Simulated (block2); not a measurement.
**DMRG/STO-6G run of S2F2 (SMILES FS(F)=S)**

Aim: the vertical ionisation energy of S2F2 at DMRG/STO-6G, from 2 runs. Input form: a Python script.

Program for the calculation: block2 0.5.4.

2 further runs of the same task are left out: 2 set aside as unsound or not needed. Runs told in other sessions of the task aren't counted.

## 1. The molecule

S2F2: 4 atoms, total charge 0, spin state singlet. As SMILES, `FS(F)=S`. The shape is that of a GFN2-xTB optimisation.

Bond lengths: F1–S2 1.681 Å, S2–F3 1.682 Å, S2–S4 1.873 Å. Angles: F1–S2–F3 90.0°, F1–S2–S4 108.4°, F3–S2–S4 108.4°.

## 2. The energy at DMRG/STO-6G

mol.xyz

```xyz
4
F2S2
F      0.766610     0.341640     1.237090
S     -0.514710    -0.073220     0.231030
F      0.333030    -1.428520    -0.291570
S     -0.584940     1.160090    -1.176550
```

run_dmrg.py

```python
import numpy as np
from pyscf import cc, dft, gto, mp, scf
from pyblock2._pyscf.ao2mo import integrals as itg
from pyblock2.driver.core import DMRGDriver, SymmetryTypes
from scipy.stats import linregress

mol = gto.M(atom="mol.xyz", basis="sto-6g", charge=0, verbose=3)
print("basis functions          = %d" % (mol.nao))
mf = scf.UHF(mol)
mf.conv_tol = 1e-10
mf.max_cycle = 200
mf.kernel()
if not mf.converged:
    mf = mf.newton().run(mf.mo_coeff, mf.mo_occ)
# make sure the determinant is stable
for _ in range(5):
    mo, _, ok, _ = mf.stability(return_status=True)
    if ok:
        break
    mf.kernel(mf.make_rdm1(mo, mf.mo_occ))
print("E(HF)                    = %.10f" % (mf.e_tot))
print("<S^2> of the reference   = %.4f" % (mf.spin_square()[0]))
# single-reference ladder for comparison
ref = mf
pt = mp.MP2(ref, frozen=12).run()
mycc = cc.CCSD(ref, frozen=12)
mycc.max_cycle = 150
mycc.kernel()
print(f"MP2 total energy         = {pt.e_tot:.10f}")
if mycc.converged:
    print("E(CCSD)                  = %.10f" % (mycc.e_tot))
    print("CCSD(T) total energy     = %.10f" % (mycc.e_tot + mycc.ccsd_t()))
# a few density functionals on the same geometry and basis
ks = dft.UKS(mol, xc="lda,vwn5").set(conv_tol=1e-9, verbose=3).run(mf.make_rdm1())
if ks.converged:
    print("E(SVWN5)                 = %.8f" % (ks.e_tot))
ks = dft.UKS(mol, xc="b3lyp").set(conv_tol=1e-9, verbose=3).run(mf.make_rdm1())
if ks.converged:
    print("E(B3LYP)                 = %.8f" % (ks.e_tot))
ks = dft.UKS(mol, xc="bhandhlyp").set(conv_tol=1e-9, verbose=3).run(mf.make_rdm1())
if ks.converged:
    print(f"E(BHLYP)                 = {ks.e_tot:.8f}")
ncas, n_elec, spin, ecore, h1e, g2e, orb_sym = itg.get_uhf_integrals(mf, ncore=12, ncas=16, pg_symm=False, g2e_symm=8)
driver = DMRGDriver(scratch="./tmp", symm_type=SymmetryTypes.SZ, stack_mem=1500 << 20, n_threads=1)
driver.initialize_system(n_sites=ncas, n_elec=n_elec, spin=spin, orb_sym=orb_sym)
mpo = driver.get_qc_mpo(h1e=h1e, g2e=g2e, ecore=ecore, iprint=1)
ket = driver.get_random_mps(tag="GS", bond_dim=37, nroots=1)
bond_dims = [37] * 4 + [75] * 2 + [150] * 4
noises = [0.0001] * 4 + [0.0001] * 2 + [1e-05] * 4 + [0]
thrds = [1e-09] * 10
e = driver.dmrg(mpo, ket, n_sweeps=16, tol=1e-06, bond_dims=bond_dims, noises=noises, thrds=thrds, iprint=1)
ms, dws, es = driver.get_dmrg_results()
print("DW                       = %.3e" % (dws[-1]))
print(f"final energy             = {e:.10f}")
dm1 = driver.get_1pdm(ket)
print("occupation numbers       =", np.round(np.concatenate([np.linalg.eigvalsh(x)[::-1] for x in dm1]), 5).tolist())
print("orbital entropies        =", np.round(driver.get_orbital_entropies(ket, orb_type=1), 4).tolist())
print("max block entropy        = %.4f" % (max(driver.get_bipartite_entanglement(ket))))
# reverse schedule: lower the bond dimension without noise and extrapolate in the discarded weight
ket = driver.adjust_mps(ket, dot=2)[0]
back = [90, 75, 60, 45]
driver.dmrg(mpo, ket, n_sweeps=4 * len(back), tol=0, bond_dims=[m for m in back for _ in range(4)], noises=[0] * (4 * len(back)), thrds=[1e-9] * (4 * len(back)), iprint=1)
ms, dws, es = driver.get_dmrg_results()
ms, dws, es = ms[3::4], dws[3::4], np.array(es)[3::4, 0]
fit = linregress(dws, es)
print("bond dimensions          =", np.round(ms, 1).tolist())
print("discarded weights        =", np.round(dws, 12).tolist())
print("E(M)                     =", np.round(es, 9).tolist())
print("extrapolated energy      = %.8f" % (fit.intercept))
print("error estimate           = %.3e" % (abs(fit.intercept - es.min()) / 5))
```

Run with:

```console
$ python run_dmrg.py
```

Output:

```text
basis functions          = 28
converged SCF energy = -990.076345997683  <S^2> = 2.0558524e-09  2S+1 = 1
<class 'pyscf.scf.uhf.UHF'> wavefunction is stable in the internal stability analysis
E(HF)                    = -990.0763459977
<S^2> of the reference   = 0.0000
E(UMP2) = -990.1768618066  E_corr = -0.100515808916612
E(SCS-UMP2) = -990.185371352535  E_corr = -0.109025354851472
E(UCCSD) = -990.2094793906037  E_corr = -0.1331333929206355
MP2 total energy         = -990.1768618066
E(CCSD)                  = -990.2094793906
UCCSD(T) correction = -0.00746823747893907
CCSD(T) total energy     = -990.2169476281
converged SCF energy = -987.967879758407  <S^2> = 1.4210855e-14  2S+1 = 1
E(SVWN5)                 = -987.96787976
converged SCF energy = -992.072011386628  <S^2> = 5.6843419e-13  2S+1 = 1
E(B3LYP)                 = -992.07201139
converged SCF energy = -992.025674339771  <S^2> = 5.1759486e-11  2S+1 = 1
E(BHLYP)                 = -992.02567434
integral symmetrize error =  0.0
integral cutoff error =  0.0
mpo terms =     103296

[... 59 lines left out ...]
final energy             = -990.2192301626
[... 16 lines left out ...]
Sweep =    4 | Direction =  forward | Bond dimension =   75 | Noise =  0.00e+00 | Dav threshold =  1.00e-09
Time elapsed =     45.105 | E =    -990.2174805359 | DE = 4.91e-04 | DW = 4.89358e-04

Sweep =    5 | Direction = backward | Bond dimension =   75 | Noise =  0.00e+00 | Dav threshold =  1.00e-09
Time elapsed =     52.733 | E =    -990.2171789570 | DE = 3.02e-04 | DW = 4.89373e-04

Sweep =    6 | Direction =  forward | Bond dimension =   75 | Noise =  0.00e+00 | Dav threshold =  1.00e-09
Time elapsed =     60.571 | E =    -990.2171929810 | DE = -1.40e-05 | DW = 3.96434e-04

Sweep =    7 | Direction = backward | Bond dimension =   75 | Noise =  0.00e+00 | Dav threshold =  1.00e-09
Time elapsed =     67.989 | E =    -990.2171929807 | DE = 2.60e-10 | DW = 3.96437e-04

Sweep =    8 | Direction =  forward | Bond dimension =   60 | Noise =  0.00e+00 | Dav threshold =  1.00e-09
Time elapsed =     75.616 | E =    -990.2165054378 | DE = 6.88e-04 | DW = 9.31024e-04

Sweep =    9 | Direction = backward | Bond dimension =   60 | Noise =  0.00e+00 | Dav threshold =  1.00e-09
Time elapsed =     82.423 | E =    -990.2159147320 | DE = 5.91e-04 | DW = 8.95477e-04

Sweep =   10 | Direction =  forward | Bond dimension =   60 | Noise =  0.00e+00 | Dav threshold =  1.00e-09
Time elapsed =     87.728 | E =    -990.2158969966 | DE = 1.77e-05 | DW = 7.89125e-04

Sweep =   11 | Direction = backward | Bond dimension =   60 | Noise =  0.00e+00 | Dav threshold =  1.00e-09
Time elapsed =     92.871 | E =    -990.2158971385 | DE = -1.42e-07 | DW = 7.88979e-04

Sweep =   12 | Direction =  forward | Bond dimension =   45 | Noise =  0.00e+00 | Dav threshold =  1.00e-09
Time elapsed =     98.478 | E =    -990.2145421556 | DE = 1.35e-03 | DW = 1.37918e-03

Sweep =   13 | Direction = backward | Bond dimension =   45 | Noise =  0.00e+00 | Dav threshold =  1.00e-09
Time elapsed =    103.368 | E =    -990.2127934422 | DE = 1.75e-03 | DW = 1.08942e-03

Sweep =   14 | Direction =  forward | Bond dimension =   45 | Noise =  0.00e+00 | Dav threshold =  1.00e-09
Time elapsed =    107.887 | E =    -990.2127962426 | DE = -2.80e-06 | DW = 9.26070e-04

Sweep =   15 | Direction = backward | Bond dimension =   45 | Noise =  0.00e+00 | Dav threshold =  1.00e-09
Time elapsed =    113.084 | E =    -990.2127908126 | DE = 5.43e-06 | DW = 9.23351e-04

bond dimensions          = [90, 75, 60, 45]
discarded weights        = [0.00027433983, 0.000396437415, 0.000788978692, 0.0009233514]
E(M)                     = [-990.217971538, -990.217192981, -990.215897138, -990.212790813]
extrapolated energy      = -990.21998616
error estimate           = 4.029e-04
```

Run time: 4.7 min. Hardware: 1 thread of Intel Xeon Platinum 8259CL at 2.50GHz (Skylake/Cascade Lake), shared host; peak memory 0.55 GiB.

## 3. The doublet cation: a single-point energy at DMRG/STO-6G

run_dmrg.py

```python
import numpy as np
from pyscf import cc, dft, gto, mcscf, mp, scf
from pyblock2._pyscf.ao2mo import integrals as itg
from pyblock2.driver.core import DMRGDriver, SymmetryTypes

geom = [
    ("F", (0.766610, 0.341640, 1.237090)),
    ("S", (-0.514710, -0.073220, 0.231030)),
    ("F", (0.333030, -1.428520, -0.291570)),
    ("S", (-0.584940, 1.160090, -1.176550)),
]
mol = gto.M(
    atom=geom,
    basis="sto-6g",
    charge=1,
    spin=1,
    verbose=3,
)
print("nao = %d" % (mol.nao))
mf = scf.ROHF(mol)
mf.conv_tol = 1e-10
mf.max_cycle = 200
mf.kernel()
if not mf.converged:
    mf = mf.newton().run(mf.mo_coeff, mf.mo_occ)
print(f"E(SCF) = {mf.e_tot:.10f}")
ref = scf.UHF(mol).run(mf.make_rdm1(), conv_tol=1e-10)
pt = mp.MP2(ref, frozen=12).run()
mycc = cc.CCSD(ref, frozen=12)
mycc.max_cycle = 150
mycc.kernel()
print(f"MP2 total energy = {pt.e_tot:.10f}")
if mycc.converged:
    print(f"E(CCSD) = {mycc.e_tot:.10f}")
    print("CCSD(T) total energy = %.10f" % (mycc.e_tot + mycc.ccsd_t()))
ks = dft.UKS(mol, xc="lda,vwn5").set(conv_tol=1e-9, verbose=3).run(mf.make_rdm1())
if ks.converged:
    print(f"E(SVWN5) = {ks.e_tot:.8f}")
ks = dft.UKS(mol, xc="b3lyp").set(conv_tol=1e-9, verbose=3).run(mf.make_rdm1())
if ks.converged:
    print(f"E(B3LYP) = {ks.e_tot:.8f}")
ks = dft.UKS(mol, xc="bhandhlyp").set(conv_tol=1e-9, verbose=3).run(mf.make_rdm1())
if ks.converged:
    print("E(BHLYP) = %.8f" % (ks.e_tot))
occ_no, mo = mcscf.addons.make_natural_orbitals(mp.MP2(mf.to_uhf(), frozen=12).run())
mf.mo_coeff = mo
ncas, n_elec, spin, ecore, h1e, g2e, orb_sym = itg.get_rhf_integrals(mf, ncore=12, ncas=16, pg_symm=False, g2e_symm=1)
drv = DMRGDriver(scratch="./tmp", symm_type=SymmetryTypes.SU2, stack_mem=1500 << 20, n_threads=1)
idx = drv.orbital_reordering(h1e, g2e, method="gaopt")
print("orbital order:", idx.tolist())
h1e = h1e[np.ix_(idx, idx)]
g2e = g2e[np.ix_(idx, idx, idx, idx)]
orb_sym = np.array(orb_sym)[idx]
drv.initialize_system(n_sites=ncas, n_elec=n_elec, spin=spin, orb_sym=orb_sym)
mpo = drv.get_qc_mpo(h1e=h1e, g2e=g2e, ecore=ecore, iprint=0)
occs = np.array([1.8] * 12 + [1.0] * 1 + [0.2] * 3)[idx]
mps = drv.get_random_mps(tag="GS", bond_dim=50, nroots=1, occs=occs)
bond_dims = [50] * 2 + [100] * 2 + [200] * 2 + [400] * 2
noises = [0.001] * 2 + [0.0001] * 2 + [0.0001] * 2 + [1e-05] * 2 + [0]
thrds = [1e-08] * 8
e = drv.dmrg(mpo, mps, n_sweeps=14, tol=1e-06, bond_dims=bond_dims, noises=noises, thrds=thrds, iprint=1)
ms, dws, es = drv.get_dmrg_results()
print("discarded weight = %.3e" % (dws[-1]))
print(f"E(final) = {e:.10f}")
csf, coef = drv.get_csf_coefficients(mps, cutoff=0.05, iprint=1)
print(f"leading coefficient squared = {np.max(np.abs(coef)) ** 2:.4f}")
ci = mcscf.CASCI(mf, 16, (13, 12))
ci.fix_spin_(ss=0.75)
ci.fcisolver.conv_tol = 1e-10
ci.fcisolver.max_cycle = 200
ci.kernel()
print(f"FCI energy = {ci.e_tot:.10f}")
```

Run with:

```console
$ python run_dmrg.py
```

Output:

```text
nao = 28
converged SCF energy = -989.896728086033
E(SCF) = -989.8967280860
converged SCF energy = -989.898848702431  <S^2> = 0.82682106  2S+1 = 2.0753998
E(UMP2) = -989.988354158019  E_corr = -0.0895054555881899
E(SCS-UMP2) = -989.99760112028  E_corr = -0.0987524178483206
E(UCCSD) = -990.0309726922981  E_corr = -0.1321239898668643
MP2 total energy = -989.9883541580
E(CCSD) = -990.0309726923
UCCSD(T) correction = -0.00432650477546317
CCSD(T) total energy = -990.0352991971
converged SCF energy = -987.733221446937  <S^2> = 0.7524739  2S+1 = 2.0024724
E(SVWN5) = -987.73322145
converged SCF energy = -991.836968120705  <S^2> = 0.75443213  2S+1 = 2.0044272
E(B3LYP) = -991.83696812
converged SCF energy = -991.798878221301  <S^2> = 0.75671044  2S+1 = 2.0066992
E(BHLYP) = -991.79887822
E(UMP2) = -989.990598718628  E_corr = -0.0938706325946701
E(SCS-UMP2) = -990.000662321892  E_corr = -0.103934235858793
orbital order: [12, 15, 9, 8, 4, 7, 10, 13, 14, 11, 0, 1, 3, 2, 5, 6]

Sweep =    0 | Direction =  forward | Bond dimension =   50 | Noise =  1.00e-03 | Dav threshold =  1.00e-08
Time elapsed =      2.770 | E =    -990.0143835278 | DW = 3.75929e-05

Sweep =    1 | Direction = backward | Bond dimension =   50 | Noise =  1.00e-03 | Dav threshold =  1.00e-08
Time elapsed =      6.627 | E =    -990.0349660555 | DE = -2.06e-02 | DW = 1.16660e-04

Sweep =    2 | Direction =  forward | Bond dimension =  100 | Noise =  1.00e-04 | Dav threshold =  1.00e-08
Time elapsed =     12.514 | E =    -990.0371860840 | DE = -2.22e-03 | DW = 1.29195e-05

Sweep =    3 | Direction = backward | Bond dimension =  100 | Noise =  1.00e-04 | Dav threshold =  1.00e-08
Time elapsed =     21.133 | E =    -990.0374598266 | DE = -2.74e-04 | DW = 3.01630e-05

Sweep =    4 | Direction =  forward | Bond dimension =  200 | Noise =  1.00e-04 | Dav threshold =  1.00e-08
Time elapsed =     36.219 | E =    -990.0378386800 | DE = -3.79e-04 | DW = 3.39704e-06

Sweep =    5 | Direction = backward | Bond dimension =  200 | Noise =  1.00e-04 | Dav threshold =  1.00e-08
Time elapsed =     57.387 | E =    -990.0378993994 | DE = -6.07e-05 | DW = 5.75834e-06

Sweep =    6 | Direction =  forward | Bond dimension =  400 | Noise =  1.00e-05 | Dav threshold =  1.00e-08
Time elapsed =    103.160 | E =    -990.0379520119 | DE = -5.26e-05 | DW = 1.53232e-07

Sweep =    7 | Direction = backward | Bond dimension =  400 | Noise =  1.00e-05 | Dav threshold =  1.00e-08
Time elapsed =    164.255 | E =    -990.0379544838 | DE = -2.47e-06 | DW = 3.23130e-07

Sweep =    8 | Direction =  forward | Bond dimension =  400 | Noise =  0.00e+00 | Dav threshold =  1.00e-07
Time elapsed =    214.913 | E =    -990.0379554572 | DE = -9.73e-07 | DW = 2.45723e-07

discarded weight = 2.457e-07
E(final) = -990.0379554572
mps center changed (temporarily)
DTRIE T =      0.011
Number of CSF =         10 (cutoff =      0.05)
Sum of weights of included CSF =    0.917228933803830

CSF          0 -022222002222222  =    0.918149572428931
CSF          1 -02222++--222222  =    0.137582775667569
CSF          2 -022222200222222  =   -0.108778653918018
CSF          3 -022222020222222  =   -0.097928575675049
CSF          4 -02+222-02222222  =    0.083062842697960
CSF          5 -02222+-+-222222  =   -0.081499745697817
CSF          6 -+-+222-02222222  =    0.081075686203202
CSF          7 -022220022222222  =   -0.077989355145230
CSF          8 -202222002222222  =   -0.068449691986936
CSF          9 -022220202222222  =   -0.054734483479603
leading coefficient squared = 0.8430
CASCI E = -990.037956381421  E(CI) = -129.268172215115  S^2 = 0.7500000
FCI energy = -990.0379563814
```

Wall time 6 min (1 thread of Intel Xeon Platinum 8259CL at 2.50GHz (Skylake/Cascade Lake), shared host); peak memory 1.6 GiB.

## 4. What came out

At DMRG/STO-6G, 12 core orbitals frozen:

| quantity | value |
| --- | --- |
| run 1, DMRG/STO-6G: total energy | -990.21923 Eh |
| doublet cation: total energy | -990.03796 Eh |
| vertical ionisation energy (to the doublet cation) | 4.933 eV |

In words: Removing an electron at fixed nuclei costs 4.93 eV (476 kJ/mol). In a minimal basis such a difference can be off by several eV, whatever the method.
